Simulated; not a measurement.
Input file:

```yaml
crystal:
  periodic: [false, false, false]
  atoms:
    - {symbol: F, position_ang: [0.000000, 0.000000, -1.903100]}
    - {symbol: Al, position_ang: [0.000000, 0.000000, -0.254900]}
    - {symbol: Ge, position_ang: [0.000000, 0.000000, 2.158000]}
basis:
  gaussian: {orbitals: cc-pVDZ}
magnetization: {spin_polarized: true, initial_magnetization: 4}
hamiltonian: {xc: {name: PBE}}
output: {orbitals: {seedname: orbitals}}
```

```sh
$ dft run in.yaml --threads 1 --pin off --events-out ev --progress --plain --max-ram 2393MiB
```

**Question.** Roughly how long does this take on 1 thread of Arm Neoverse N1, shared host, and how much host memory?

**Answer.** 7.5 s wall and 0.26 GiB.

```
764 factors; their error is unknown
mean field evaluation 1: about -65811.5082 eV, gradient 2.6e1 eV
mean field evaluation 2: about -65752.0806 eV, gradient 1.2e2 eV
mean field evaluation 4: about -65812.9569 eV, gradient 8.5e0 eV
mean field evaluation 8: about -65813.7631 eV, gradient 1.6e-1 eV
mean field evaluation 16: about -65813.7352 eV, gradient 1.3e-5 eV
mean field evaluation 32: about -65812.7530 eV, gradient 4.8e-1 eV
mean field -65813.73515212 eV, -2418.6101566885 hartree, gradient 1.2e-5 eV, S^2 6.002582; 4 other end points of the search recorded, 0 dependent functions left out
reference -65813.73518771 eV, -2418.6101579966 hartree; 29, 25 occupied and 30, 34 virtual orbitals, 764 factors
Total energy: -65813.73518771 eV, -2418.6101579966 hartree
```
